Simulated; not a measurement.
## VMo: from a trial structure to a relaxed crystal

Theory: DFT PBE, scalar-relativistic, plane waves, PAW. Cutoff 420 eV, Γ-centred k mesh, Gaussian smearing, no spin polarisation in the final step.

VMo was placed on the nickel arsenide structure type (P6_3/mmc, No. 194), with V in place of Ni, Mo in place of As, at a guessed volume.

```
V Mo
1.0
     3.55512    0.00000    0.00000
    -1.77756    3.07882    0.00000
     0.00000    0.00000    5.07874
V Mo
2 2
Direct
  0.00000 0.00000 0.00000
  0.00000 0.00000 0.50000
  0.33333 0.66667 0.25000
  0.66667 0.33333 0.75000
```

Cell and atoms relax at zero pressure; the relaxation can't lower the symmetry of the start. After a coarse first stage the cell is made exact in the group found at 0.06 Å.

The zero of energy is the elements' standard structures at the same level; no fitted shifts are applied.

Q: What does it relax into?

A: It keeps P6_3/mmc (No. 194), but not the shape of the type it started on. Conventional cell: a = 2.935 Å, c = 8.037 Å. V is coordinated by 6 Mo at 2.63 Å and 6 V at 2.93 Å; Mo has 6 V at 2.63 Å and 6 Mo at 2.93 Å.

Space group P6_3/mmc (No. 194). a = 2.935 Å, b = 2.935 Å, c = 8.037 Å, α = 90.00°, β = 90.00°, γ = 120.00°
| atom | site | symmetry | x | y | z |
| --- | --- | --- | --- | --- | --- |
| V | 2a | -3m. | 0.0000 | 0.0000 | 0.0000 |
| Mo | 2c | -6m2 | 0.3333 | 0.6667 | 0.2500 |

Q: What are its volume, energy, density and gap?

A: The volume per atom is 14.99 Å³. The density is 8.14 g/cm³, the energy over the elements is 0.28 eV/atom and the gap on the 18×18×6 mesh is 0 eV (a metal).

The final run used a 18×18×6 mesh on its 4-atom cell and 0.10 eV smearing. The k mesh leaves about 4 meV/atom of noise in metals. A structure relaxed within its symmetry needn't be a true minimum.

Cost: 3 runs of about 2.2 core-minutes in all, on Arm Neoverse V2 (shared hosts).